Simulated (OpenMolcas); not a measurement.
**A workflow on NSF3 (SMILES N#S(F)(F)F)**

Aim: a single-point energy (HF/ANO-S-MB), then the energy (CASSCF(6,6)/ANO-S-VDZ), then the energy (CASPT2(6,6)/ANO-S-VDZ) of NSF3. 

The calculation is run with OpenMolcas 26.06.

### Step 1. The system as given

NSF3: 5 atoms, total charge 0, spin state singlet. As SMILES, `N#S(F)(F)F`. The shape is that of a GFN2-xTB optimisation.

Bond lengths: N1–S2 1.414 Å, S2–F3 1.622 Å, S2–F4 1.623 Å, S2–F5 1.622 Å. Angles: N1–S2–F3 123.3°, N1–S2–F4 123.2°, N1–S2–F5 123.3°, F3–S2–F4 92.8°, F3–S2–F5 92.8°, F4–S2–F5 92.8°.

### Step 2. The energy at HF/ANO-S-MB (run 1)

Contents of step1.inp:

```
* F3NS Hartree-Fock
>>> EXPORT MOLCAS_PRINT=2

&GATEWAY
  Coord
  5
  bohr
  N     -0.67667313    -0.00886282     3.07299703
  S     -0.10072240    -0.00060471     0.46396556
  F      2.00341205    -1.83726733    -0.80090373
  F     -2.17046384    -0.62139864    -1.71299894
  F      0.94444732     2.46811460    -1.02305993
  Basis=ANO-S-MB
  Group=NoSym

&SEWARD

&SCF
  PrOrbitals=0
```

The run is started by

```console
$ export MOLCAS_MEM=1860
$ pymolcas step1.inp > step1.log
```

What it wrote:

```text
--- Start Module: gateway ---
[...]
--- Stop Module: gateway /rc=_RC_ALL_IS_WELL_ ---
--- Start Module: seward ---
[...]
      Basis functions           29
--- Stop Module: seward /rc=_RC_ALL_IS_WELL_ ---
--- Start Module: scf ---
[...]
       Convergence after  11 Iterations
[...]
::    Total SCF energy                               -749.4489563661
[...]
      Total spin, S                                     0.0000000000
[...]
      Total electronic charge=   50.000000
      Total            charge=   -0.000000
[...]
      Dipole Moment (debye):
      Origin of the operator (angstrom)=    0.0107    0.0002   -0.0480
                   X=  1.5130E-01               Y=  4.6915E-03               Z= -6.6144E-01           Total=  6.7854E-01
      Quadrupole Moment (debye*angstrom):
[...]
--- Stop Module: scf /rc=_RC_ALL_IS_WELL_ ---
[...]
```

It took 1.9 s on 1 thread of Arm Neoverse V2, shared host; peak memory 0.37 GiB.

### Step 3. The energy at CASSCF(6,6)/ANO-S-VDZ (run 2)

Contents of step2.inp:

```
>>> EXPORT MOLCAS_PRINT=2
&GATEWAY
Coord
5
bohr
N     -0.67667313    -0.00886282     3.07299703
S     -0.10072240    -0.00060471     0.46396556
F      2.00341205    -1.83726733    -0.80090373
F     -2.17046384    -0.62139864    -1.71299894
F      0.94444732     2.46811460    -1.02305993
Basis=ANO-S-MB
Group=NoSym
&SEWARD
&RASSCF
FileOrb=$CurrDir/step1.ScfOrb
Spin=1
Nactel=6 0 0
Inactive=22
Ras2=6
OrbListing=Nothing
>>> COPY $Project.RunFile RUNFIL1
>>> COPY $Project.RasOrb INPORB
&GATEWAY
Coord
5
bohr
N     -0.67667313    -0.00886282     3.07299703
S     -0.10072240    -0.00060471     0.46396556
F      2.00341205    -1.83726733    -0.80090373
F     -2.17046384    -0.62139864    -1.71299894
F      0.94444732     2.46811460    -1.02305993
Basis=ANO-S-VDZ
Group=NoSym
&SEWARD
>>> COPY $Project.RunFile RUNFIL2
&EXPBAS
&RASSCF
FileOrb=$Project.ExpOrb
Spin=1
Nactel=6 0 0
Inactive=22
Ras2=6
OrbListing=Nothing
```

The run is started by

```console
$ export MOLCAS_MEM=1860
$ pymolcas step2.inp > step2.log
```

What it wrote:

```text
--- Start Module: gateway ---
[...]
      Basis functions           29
[...]
      Number of active orbitals                  6
[...]
      Spin quantum number                      0.0
[...]
      Active orbitals                            6
[...]
      Number of CSFs                           175
[...]
      Number of root(s) required                 1
[...]
      Convergence after 16 iterations
[...]
      printout of CI-coefficients larger than  0.05 for root  1
      energy=    -749.575078
      conf/sym  111111     Coeff  Weight
             1  222000  -0.93228 0.86915
            11  220200   0.08253 0.00681
            12  220ud0   0.05624 0.00316
            13  220020   0.12942 0.01675
            20  2udu0d   0.07753 0.00601
            21  2ud0ud  -0.10980 0.01206
[...]
      Natural orbitals and occupation numbers for root  1
      sym 1:   1.937748   1.893554   1.893440   0.095694   0.089824   0.089740
      ************************************************************************************************************************
      *                                                    Final results                                                     *
[...]
::    RASSCF root number  1 Total energy:   -749.57507779
[...]
      Basis functions           49
[...]
      Convergence after 17 iterations
[...]
      Natural orbitals and occupation numbers for root  1
      sym 1:   1.960005   1.929107   1.929077   0.039710   0.071066   0.071035
      ************************************************************************************************************************
      *                                                    Final results                                                     *
[...]
::    RASSCF root number  1 Total energy:   -749.90211061
[...]
      Total electronic charge=   50.000000
      Total            charge=   -0.000000
[...]
```

Wall time 5.1 s (1 thread of Arm Neoverse V2, shared host); peak memory 0.38 GiB.

### Step 4. A single-point energy at CASPT2(6,6)/ANO-S-VDZ (ipea shift 0.25 Eh, pt2 variant SS) (run 3)

Contents of step3.input:

```
>>> EXPORT MOLCAS_PRINT=2

&GATEWAY
  Coord
  5
  bohr
  N     -0.67667313    -0.00886282     3.07299703
  S     -0.10072240    -0.00060471     0.46396556
  F      2.00341205    -1.83726733    -0.80090373
  F     -2.17046384    -0.62139864    -1.71299894
  F      0.94444732     2.46811460    -1.02305993
  Basis=ANO-S-VDZ
  Group=NoSym

&SEWARD

&RASSCF
  FileOrb=$CurrDir/step2.RasOrb
  Spin=1
  Nactel=6 0 0
  Inactive=22
  Ras2=6
  OrbListing=Nothing

&CASPT2
  Imaginary=0.2
```

The run is started by

```console
$ export MOLCAS_MEM=1860
$ pymolcas step3.input > step3.log
```

What it wrote:

```text
--- Start Module: gateway ---
[...]
--- Stop Module: gateway /rc=_RC_ALL_IS_WELL_ ---
[...]
      Basis functions           49
[...]
      Number of active orbitals                  6
[...]
      Spin quantum number                      0.0
[...]
      Active orbitals                            6
[...]
      Number of CSFs                           175
[...]
      Number of root(s) required                 1
[...]
      Convergence after  4 iterations
[...]
      printout of CI-coefficients larger than  0.05 for root  1
      energy=    -749.902111
      conf/sym  111111     Coeff  Weight
             1  222000  -0.95595 0.91384
            13  220020   0.12506 0.01564
            21  2ud0ud  -0.10944 0.01198
            24  u2dud0   0.08912 0.00794
            34  202002   0.12501 0.01563
            38  ud2u0d  -0.08908 0.00794
[...]
      Natural orbitals and occupation numbers for root  1
      sym 1:   1.960005   1.929107   1.929077   0.039710   0.071066   0.071035
      ************************************************************************************************************************
      *                                                    Final results                                                     *
[...]
::    RASSCF root number  1 Total energy:   -749.90211061
[...]
      Total electronic charge=   50.000000
      Total            charge=   -0.000000
[...]
      Dipole Moment (debye):
      Origin of the operator (angstrom)=    0.0107    0.0002   -0.0480
                   X= -2.7747E-01               Y=  6.3812E-04               Z=  1.2997E+00           Total=  1.3290E+00
      Quadrupole Moment (debye*angstrom):
[...]
      E2 (Variational):          -0.4935396245
      Total energy:            -750.3956502341
[...]
      Reference weight:           0.85560
[...]
::    CASPT2 Root  1     Total energy:   -750.39565023
[...]
```

Run time: 2.9 s. Hardware: 1 thread of Arm Neoverse V2, shared host; peak memory 0.38 GiB.

### Step 5. Outcome

| quantity | value |
| --- | --- |
| run 1, HF/ANO-S-MB: total energy | -749.44896 Eh |
| run 1, HF/ANO-S-MB: dipole moment | 0.68 D |
| run 1, HF/ANO-S-MB: HOMO energy | -13.84 eV |
| run 1, HF/ANO-S-MB: LUMO energy | 0.23 eV |
| run 1, HF/ANO-S-MB: HOMO–LUMO gap | 14.07 eV |
| run 2, CASSCF(6,6)/ANO-S-VDZ: total energy | -749.90211 Eh |
| run 2, CASSCF(6,6)/ANO-S-VDZ: dipole moment (CASSCF density) | 1.33 D |
| run 3, CASPT2(6,6)/ANO-S-VDZ: total energy | -750.39565 Eh |
| run 3, CASPT2(6,6)/ANO-S-VDZ: dipole moment (CASSCF density) | 1.33 D |

What this shows: Mulliken charges (run 1, HF/ANO-S-MB) run from -0.60 on N1 to +1.71 on S2. Mulliken charges (run 2, CASSCF(6,6)/ANO-S-VDZ) run from -0.47 on N1 to +1.75 on S2; they depend strongly on the basis.
